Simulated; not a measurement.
Input (CCSD(T)/cc-pVTZ):

Input:
```yaml
crystal:
  periodic: [false, false, false]
  atoms:
    - {symbol: C, position_ang: [-0.05249934, 0.66361634, -0.00082491]}
    - {symbol: O, position_ang: [-0.03987542, -0.75703536, 0.00178984]}
    - {symbol: H, position_ang: [-1.09784462, 0.96908472, 0.00748358]}
    - {symbol: H, position_ang: [0.87401456, -1.05773522, -0.00540936]}
    - {symbol: H, position_ang: [0.43649641, 1.08332517, 0.88540014]}
    - {symbol: H, position_ang: [0.42133308, 1.07991017, -0.89684359]}
basis:
  gaussian:
    orbitals: cc-pVTZ
magnetization: {spin_polarized: false}
correlation: {method: ccsd_t, electrons: outside_noble_gas}
```

Output:

```
Functional definition: HF
integrals: 0.17 GiB planned
659 factors; integrals over basis functions are off by at most 1.2e-3 eV
mean field: 0.22 GiB planned
mean field evaluation 1: about -3130.0705 eV, gradient 2.9e1 eV
mean field evaluation 2: about -3130.0713 eV, gradient 2.9e1 eV
mean field evaluation 4: about -3131.7142 eV, gradient 2.6e0 eV
mean field evaluation 8: about -3131.7333 eV, gradient 8.8e-5 eV
mean field evaluation 16: about -3131.7328 eV, gradient 1.5e-1 eV
mean field -3131.73330105 eV, -115.0890760485 hartree, gradient 1.2e-6 eV, S^2 0.000000; 0 other end points of the search recorded, 0 dependent functions left out
2 core orbitals not correlated
reference -3131.73330105 eV, -115.0890760485 hartree; 7, 7 occupied and 107, 107 virtual orbitals, 659 factors
second order -11.65458118 eV of doubles, -0.00000000 eV of singles
coupled cluster: 0.36 GiB planned
cycle   1  -11.85295751 eV  change   -2.0e-1 eV  update   6.0e-2
cycle   2  -12.11722285 eV  change   -2.6e-1 eV  update   1.7e-2
cycle   3  -12.16200092 eV  change   -4.5e-2 eV  update   6.9e-3
cycle   4  -12.15890623 eV  change    3.1e-3 eV  update   1.4e-3
cycle   5  -12.15959112 eV  change   -6.8e-4 eV  update   5.4e-4
cycle   6  -12.15980444 eV  change   -2.1e-4 eV  update   1.6e-4
cycle   7  -12.15972777 eV  change    7.7e-5 eV  update   6.0e-5
cycle   8  -12.15972774 eV  change    3.2e-8 eV  update   2.2e-5
cycle   9  -12.15972738 eV  change    3.6e-7 eV  update   5.8e-6
perturbative correction -0.40244508 eV, -0.0147895837 hartree
Total energy: -3144.29547350 eV, -115.5507273712 hartree
```
